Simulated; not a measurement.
# BO, doublet: reading a ladder of total energies

Geometry: a point of a stretch scan, not a stationary point.

```xyz
2

B     0.0000    0.0000    0.0000
O     0.0000    0.0000    2.1800
```

Basis 6-31G. Correlated methods freeze the noble-gas cores, which leaves 9 electrons in 16 orbitals. Prefix R: restricted or restricted open-shell reference.

Full CI is exact within this basis and frozen core; it isn't the basis-set limit.

Runs differ by some tens of microhartree through their thresholds and, for an open shell, their frozen cores, so steps under 0.03 kcal/mol mean nothing.

| level | total energy (hartree) |
| --- | --- |
| RHF | -99.289842 |
| RMP2 | -99.432163 |
| RCCSD* | -99.463126 |
| RCCSD(T)* | -99.469789 |
| RCCSDT | -99.471816 |
| RCCSDT(Q) | -99.473009 |
| RCCSDTQ | -99.472996 |
| full CI | -99.472959 |

Question: What is the correlation energy at full CI, and what share of it do RMP2 and RCCSDT recover?

Answer: E(corr) = -99.472959 − (-99.289842) = -0.183117 hartree = -4.983 eV. RMP2: -0.142321 / -0.183117 = 77.72 %. RCCSDT: -0.181974 / -0.183117 = 99.38 %.

Question: By how many kcal/mol does RCCSD(T) miss full CI (1 hartree = 627.509 kcal/mol), and which steps make up the rest?

Answer: -99.469789 − (-99.472959) = 0.003170 hartree = 1.99 kcal/mol. Steps: RCCSDT − RCCSD(T) = -1.27, RCCSDT(Q) − RCCSDT = -0.75, RCCSDTQ − RCCSDT(Q) = 0.01, full CI − RCCSDTQ = 0.02 kcal/mol. With more than one leading determinant such errors change with state and geometry, and needn't cancel in differences.

An asterisk marks runs whose energy the program itself flagged as in doubt.

Time and hardware: 23 timed runs behind this (inputs of 2 atoms) took 0.3 to 51 s of wall time each (median 2.4 s), on one thread of Arm Neoverse V1. Of these: CCSD(T)/6-31G (2 runs), 1.4 to 5.5 s each; CCSDT(Q)/6-31G (2 runs), 4.7 to 9 s each; CCSDTQ/6-31G (2 runs), 47 to 51 s each. Launch command: `dft run in.yaml --threads 1 --pin off --events-out ev --progress --plain --max-ram 2393MiB`. Each time covers all that its run computed. The hosts were shared, and the program was a development build.
